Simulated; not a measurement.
Program: an electronic-structure code.

input.yaml

```yaml
crystal:
  periodic: [false, false, false]
  atoms:
    - { symbol: B, position_ang: [0.006292, -0.199326, 0.257048] }
    - { symbol: Cl, position_ang: [0.24345, 0.775592, 1.818256] }
    - { symbol: H, position_ang: [0.936563, -0.07705, -0.518816] }
    - { symbol: H, position_ang: [-1.098049, -0.042851, -0.231068] }
    - { symbol: "N", position_ang: [0.052067, -1.742292, 0.764468] }
    - { symbol: H, position_ang: [-0.068225, -2.397248, -0.010574] }
    - { symbol: H, position_ang: [0.945012, -1.936443, 1.222602] }
    - { symbol: H, position_ang: [-0.685209, -1.909182, 1.452582] }
basis:
  gaussian: { orbitals: def2-SVP }
hamiltonian:
  xc: pbe0
  dispersion: d4
neb:
  order_check: false
  images: 7
  f_tol: 0.03
  max_iterations: 8
  final_atoms:
    - { symbol: B, position: [0.08197233, -0.60881211, -0.43846048] }
    - { symbol: Cl, position: [-0.36971134, 0.16682788, 3.09291318] }
    - { symbol: H, position: [1.07202499, 0.04414952, -0.6616344] }
    - { symbol: H, position: [-1.00714489, -0.29935289, -0.85611371] }
    - { symbol: "N", position: [0.19640264, -1.75210438, 0.35755325] }
    - { symbol: H, position: [-0.5766652, -2.3857676, 0.52551813] }
    - { symbol: H, position: [1.08748188, -2.11090142, 0.68101479] }
    - { symbol: H, position: [-0.1524594, -0.58283901, 2.05370725] }
  initial_path: idpp
```

Launched with:

```bash
$ dft run input.yaml --threads 1 --pin off --max-ram 2048MiB --backend cpu --events-out ev --progress --plain --runs-dir out
```

Q: Does this input run?

A: The input was rejected before any iteration.

```
Error: 8 input errors — fix all and re-run
  1. invalid value for `neb.final_atoms`: atom 0 takes position alone, and under basis.gaussian position_ang alone
  2. invalid value for `neb.final_atoms`: atom 1 takes position alone, and under basis.gaussian position_ang alone
  3. invalid value for `neb.final_atoms`: atom 2 takes position alone, and under basis.gaussian position_ang alone
  4. invalid value for `neb.final_atoms`: atom 3 takes position alone, and under basis.gaussian position_ang alone
  5. invalid value for `neb.final_atoms`: atom 4 takes position alone, and under basis.gaussian position_ang alone
  6. invalid value for `neb.final_atoms`: atom 5 takes position alone, and under basis.gaussian position_ang alone
  7. invalid value for `neb.final_atoms`: atom 6 takes position alone, and under basis.gaussian position_ang alone
  8. invalid value for `neb.final_atoms`: atom 7 takes position alone, and under basis.gaussian position_ang alone
```

Run time: the PBE0-D4/def2-SVP path search behind this (8 atoms in its input) lasted 0.03 s of wall time on one thread of Arm Neoverse V1. The host was shared, so the time is rough. The program was a development build.
